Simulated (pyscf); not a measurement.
Elementary routes open to `[O]=[Cr](=[O])=[O]` + `[CH4]` in the gas phase (singlet surface):
A. `[CH3][O][CrH](=[O])=[O]` (C–H broken; Cr–H, C–O formed)
B. `[CH3][Cr](=[O])(=[O])[OH]` (C–H broken; C–Cr, H–O formed)

Structures and frequencies: ωB97X-D3(BJ)/def2-SVP in PySCF.

Task: Rank the routes by free-energy barrier at 1200 K, lowest first, for ωB97M-D3(BJ)/def2-TZVP energies (ideal gas, 1 atm, RRHO with modes under 100 cm⁻¹ raised to 100, one conformer, R ln 2 for chiral ones without a mode under 150 cm⁻¹).

Result: B (1.62 eV), A (3.08 eV)

Route B is the fastest of these, ahead of the next by 1.46 eV. The most stable products are those of B (ΔG = -0.41 eV), so kinetics and thermodynamics agree. At 298 K B is still the fastest. A: On the reactant side the descent ends in an adduct with a C–Cr contact, 0.84 eV under the separated species and 2.42 eV under the saddle at ωB97X-D3(BJ)/def2-TZVP. B: On the reactant side the descent ends in an adduct with a C–Cr contact, 0.84 eV under the separated species and 0.89 eV under the saddle at ωB97X-D3(BJ)/def2-TZVP. Only these routes are compared; each barrier is that of the saddle found, and lower ones may exist.
